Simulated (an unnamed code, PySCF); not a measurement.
Complex: C2H2 (SMILES C#C) (first 4 atoms) with C2H2 (SMILES C#C); geometry from B3LYP-D3(BJ)/def2-TZVP.
(charge 0, multiplicity 1):
```csv
atom,x (Å),y (Å),z (Å)
C,0.0274,-0.0638,-1.1616
C,-0.0176,0.0086,0.0329
H,0.0669,-0.1278,-2.2216
H,-0.0559,0.0714,1.0955
C,-0.3576,0.5095,3.8043
C,0.3464,-0.4551,3.7201
H,-0.9822,1.3662,3.8830
H,0.9710,-1.3121,3.6451
```

Interaction energies are E(AB) − E(A) − E(B) at the monomers' geometry in the complex; basis-set methods are counterpoise corrected.

Correlated levels freeze the cores. CBS: X⁻³ extrapolation of the correlation energy, Hartree–Fock from the larger set. Rows in 6-31G* carry no dispersion term and start afresh at each structure (6-31G* with six Cartesian d functions). MP2/6-31G* freezes PySCF's default core.

Programs: the unnamed code with Gaussian orbitals; PySCF for 6-31G* rows.

Question: What interaction energy does MP2/6-31G* give?

Answer: -4 kJ/mol
